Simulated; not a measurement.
System: cyclopropane, C3H6, net charge 0, singlet state. SMILES: C1CC1
Coordinates optimised at B3LYP-D3(BJ)/def2-TZVP:
```xyz
9

C      0.0021     0.8680     0.0015
C      0.7506    -0.4358    -0.0075
C     -0.7527    -0.4321     0.0060
H      0.0117     1.4536     0.9108
H     -0.0045     1.4568    -0.9058
H      1.2503    -0.7291    -0.9208
H      1.2665    -0.7323     0.8958
H     -1.2539    -0.7261     0.9183
H     -1.2701    -0.7229    -0.8983
```
Charge 0, spin multiplicity 1.

### Question
Give the harmonic wavenumbers at B3LYP-D3(BJ)/def2-TZVP (finite differences of forces, unscaled).

### Answer
746, 746, 864, 883, 883, 1054, 1054, 1095, 1154, 1214, 1214, 1215, 1478, 1478, 1522, 3132, 3132, 3139, 3204, 3204, 3226 cm⁻¹. Zero-point energy 50.9 kcal/mol.

### Question
From these and the geometry, give the ideal-gas thermochemistry at 298.15 K and 1 atm (rigid rotor, harmonic oscillator).

### Answer
Point group D3h, rotational symmetry number 6. Rotational constants 20.24, 20.24, 12.65 GHz. S(trans) 37.14, S(rot) 18.09, S(vib) 1.39, S(elec, spin only) 0.00, S 56.6 cal/(mol K). H(298) - H(0) 2.71 kcal/mol; G - E(el) 36.8 kcal/mol. Tabulated S at 1 bar: 56.8 cal/(mol K) (CRC Handbook, as tabulated in the package chemicals). Cyclopropane is a rigid ring without internal rotors or other conformers.
